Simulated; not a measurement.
Input for the program: R-RI-MP2/aug-cc-pVTZ on H2O (SMILES O) with ghost functions, monomers drawn apart or pushed together. Files ending in .json are basis or fitting sets from the Basis Set Exchange.

Input:
```yaml
crystal:
  periodic: [false, false, false]
  atoms:
    - {symbol: O, position_ang: [0.54494551, -0.21044838, 2.80263770]}
    - {symbol: H, position_ang: [-0.27859452, 0.28312014, 2.92903830]}
    - {symbol: H, position_ang: [0.43189657, -1.06150717, 3.24386235]}
basis:
  gaussian:
    orbitals: aug-cc-pVTZ
    fitting: {mean_field: def2-universal-JKFIT, correlation: aug-cc-pVTZ-RIFIT.json}
    ghost_atoms:
      - {symbol: C, position_ang: [-2.09771241, 0.72574922, 0.84035237]}
      - {symbol: C, position_ang: [-0.80056510, 0.96829850, 0.63759021]}
      - {symbol: Ga, position_ang: [0.58591417, -0.44820562, 0.78712216]}
      - {symbol: H, position_ang: [-2.46736429, -0.27562250, 1.04768516]}
      - {symbol: H, position_ang: [-2.85899081, 1.50101804, 0.79122098]}
      - {symbol: H, position_ang: [-0.52258509, 1.99766768, 0.41582842]}
      - {symbol: H, position_ang: [0.04333480, -1.93381441, 0.80698346]}
      - {symbol: H, position_ang: [2.08954565, -0.13578614, 0.46329397]}
magnetization: {spin_polarized: false}
correlation: {method: mp2, electrons: outside_noble_gas}
scf: {lower_state_search: off}
```

It printed:

```
WARN dft: RAYON_NUM_THREADS=1 ignored (pool sized by the plan → 1); use --threads N
Functional definition: HF
these checks for a lower state are left out or cut short: stability, starts, cluster_reference, orbital_swaps, neighbouring_geometries, increment
integrals: 0.51 GiB planned
619 factors; integrals over basis functions are off by at most 1.1e0 eV
mean field: 0.82 GiB planned
mean field evaluation 1: about -2067.8193 eV, gradient 3.4e1 eV
mean field evaluation 2: about -2068.9601 eV, gradient 2.2e1 eV
mean field evaluation 4: about -2069.6955 eV, gradient 3.3e-1 eV
mean field -2069.69606677 eV, -76.0599275633 hartree, gradient 1.0e-6 eV, S^2 0.000000; 0 other end points of the search recorded, 0 dependent functions left out
1 core orbitals not correlated
831 factors; their error is unknown
reference -2069.69606677 eV, -76.0599275633 hartree; 4, 4 occupied and 353, 353 virtual orbitals, 831 factors
second order -7.33540211 eV of doubles, -0.00000000 eV of singles
Total energy: -2077.03146888 eV, -76.3294986187 hartree
Checks for a lower state left out: stability, starts, cluster_reference, orbital_swaps, neighbouring_geometries, increment
```

The run converged.

Cost: roughly 6 core-seconds.
